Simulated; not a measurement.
LA phonon frequency at L of rock-salt MgSe at several levels of theory

No measured value is used here.

| level (code) | value (cm⁻¹) | cell (Å³/atom) |
|---|---|---|
| LDA | 175 | 19.59 |
| PBE | 168 | 20.89 |
| r²SCAN | 179 | 20.48 |
| B3LYP (VWN-RPA form) | 174 | 21.09 |
| HSE06 | 177 | 20.40 |
| LC-ωPBE | 187 | 19.95 |
| r²SCANh | 180 | 20.39 |
| Hartree–Fock | 185 | 21.63 |

Each level is taken at its own relaxed cell. Cutoffs and k meshes differ between the levels. The program's density-functional and Hartree–Fock values are scalar-relativistic unless marked +SOC, with PAW data made under PBE.

The program is an electronic-structure code.
